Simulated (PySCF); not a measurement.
ethynylcyclobutane (C1C(C#C)CC1, C₆H₈)

Geometry (Å), atoms numbered from 1 in this order:
```xyz
14

C     1.1884   -1.8768   -1.8074
C     0.9168   -1.2052   -0.8540
C     0.5490   -0.3748    0.2646
C     0.4325    1.1406   -0.0176
C    -0.9488    1.1462    0.6529
C    -0.9444   -0.3891    0.6629
H     1.4409   -2.4742   -2.6317
H     1.2061   -0.5905    1.1107
H     0.3907    1.3587   -1.0830
H     1.1955    1.7643    0.4438
H    -0.9328    1.5763    1.6526
H    -1.7495    1.6130    0.0830
H    -1.1724   -0.8660    1.6138
H    -1.5727   -0.8228   -0.1126
```

Level of theory: PySCF, GIAO B3LYP/pcSseg-1 magnetisability, rotational g tensor and spin-rotation constants, non-relativistic, gas phase. Geometry: GFN2-xTB.

**Question.** Give the nuclear spin-rotation constants along the inertial axes (H = +C I·J) beside the isotropic shieldings.

**Answer.** Rotational constants 9.2497, 2.4464, 2.1787 GHz. A star marks the isotopologue with that one atom substituted, in its own axes.
| atom | isotope | Caa (kHz) | Cbb (kHz) | Ccc (kHz) | mean (kHz) | σ (ppm) |
| --- | --- | --- | --- | --- | --- | --- |
| H7 | 1H | 0.038 | -0.284 | -0.218 | -0.155 | 30.2 |
| H8 | 1H | -1.060 | -0.266 | 0.117 | -0.403 | 28.8 |
| H9 | 1H | -0.854 | -0.195 | -0.017 | -0.355 | 29.6 |
| H10 | 1H | -0.914 | -0.069 | -0.109 | -0.364 | 29.5 |
| H11 | 1H | -0.102 | -0.283 | -0.123 | -0.170 | 29.8 |
| H12 | 1H | -0.895 | -0.268 | 0.049 | -0.371 | 29.9 |
| H13 | 1H | -0.915 | -0.069 | -0.109 | -0.364 | 29.5 |
| H14 | 1H | -0.853 | -0.195 | -0.017 | -0.355 | 29.6 |
| C1 | 13C* | 0.926 | 0.758 | 0.619 | 0.768 | 107.7 |
| C2 | 13C* | 0.340 | 0.988 | 0.764 | 0.697 | 88.6 |
| C3 | 13C* | 1.546 | 0.342 | 0.376 | 0.755 | 156.9 |
| C4 | 13C* | 1.277 | 0.475 | 0.381 | 0.711 | 150.6 |
| C5 | 13C* | 1.607 | 0.310 | 0.326 | 0.748 | 163.0 |

For the geometry as given, no vibrational averaging.

**Question.** How do the rotational constants and the g tensor change when H7, H8, H9, H10, H11, H12, H13, H14 are replaced by deuterium?

**Answer.** Constants 6.8073, 2.0823, 1.8575 GHz; g -0.0057, -0.0022, -0.0130, against -0.0075, -0.0025, -0.0152 before.

The PySCF run behind this (14 atoms in its input) took 13 s of wall time on one thread of Intel Xeon 6975P-C, with a peak memory of 0.72 GiB. The host was shared with other jobs.
